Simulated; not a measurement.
Born–Oppenheimer molecular dynamics of C2H6O + H2 (11 atoms, charge 0, multiplicity 1). It starts from a relaxed structure.

These are results of RKS BLYP/6-31G, not measurements.

* ensemble: NVT, Langevin thermostat
* time step: 0.25 fs
* steps asked: 166
* set temperature: 400 K
* friction: 0.02 /fs
* seed: 178104

First frame:

```xyz
11
Properties=species:S:1:pos:R:3
H 0.216 -1.004 -3.647
H 0.187 -1.021 -2.896
C -0.242 0.524 1.596
C 0.458 0.201 0.265
O -0.235 -0.873 -0.487
H 0.333 1.274 2.169
H -0.339 -0.386 2.210
H -1.253 0.937 1.426
H 1.466 -0.205 0.437
H 0.557 1.111 -0.359
H -1.148 -0.558 -0.714
```

What does the run give?

All steps were run.

```
steps done                                               : 166
time covered                                             : 41.5 fs
mean temperature over the second half                    : 331 K
spread of the potential energy over the second half      : 4.9 meV per atom
mean potential energy of the second half above the start : 26.0 meV per atom
```

The mean temperature of the second half is 17 % below the set value. A run of 0.042 ps of so small a system gives no equilibrium averages. Limits of this set-up: no polarisation functions.

What happens to the structure?

The same pairs are bonded in the first frame and the last. Pairs count as bonded within 1.25 times the sum of covalent radii (0.12 Å more for H–H). The details hang on the random start.

How do temperature and energy run in time?


```
time (fs)  T (K)  potential energy less start (eV)
        0    364                             0.000
     1.25    265                             0.113
      2.5    184                             0.280
     3.75    180                             0.312
        5    204                             0.257
     6.25    236                             0.231
      7.5    135                             0.338
     8.75     79                             0.426
       10    144                             0.318
    11.25    249                             0.177
     12.5    272                             0.171
    13.75    274                             0.229
       15    245                             0.262
    16.25    285                             0.235
     17.5    308                             0.218
    18.75    250                             0.302
       20    175                             0.441
    21.25    209                             0.373
     22.5    303                             0.219
    23.75    344                             0.196
       25    291                             0.253
    26.25    328                             0.262
     27.5    332                             0.235
    28.75    359                             0.225
       30    340                             0.264
    31.25    277                             0.362
     32.5    271                             0.384
    33.75    313                             0.317
       35    378                             0.274
    36.25    396                             0.297
     37.5    347                             0.329
    38.75    333                             0.308
       40    392                             0.266
    41.25    407                             0.307
```

The run took 3.1 min on 1 thread of Arm Neoverse V1, with other jobs on the host, peak memory 0.08 GiB.
